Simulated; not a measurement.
Input file:

```yaml
crystal:
  periodic: [false, false, false]
  atoms:
    - { symbol: B, position_ang: [-0.5838, -0.2446, -0.4434] }
    - { symbol: C, position_ang: [0.5679, 0.2669, 0.4236] }
    - { symbol: S, position_ang: [1.4552, -0.686, 0.9583] }
    - { symbol: H, position_ang: [1.85527, -1.99874, 1.10337] }
    - { symbol: H, position_ang: [-1.3769, 0.5931, -0.9173] }
    - { symbol: H, position_ang: [0.7142, 1.3424, 0.6202] }
basis:
  gaussian: { orbitals: "6-31G" }
hamiltonian:
  xc: b3lyp
relax:
  f_tol: 0.02
  max_steps: 50
```

Run as:

```bash
$ dft run input.yaml --threads 1 --pin off --max-ram 2048MiB --backend cpu --events-out ev --progress --plain --runs-dir out
```

Hardware: 1 thread of Arm Neoverse V2, with other jobs on the host.

Q: Roughly how long does this run take, and how much memory?

A: 24 s, with a peak of 0.11 GiB, for 20 ionic steps.
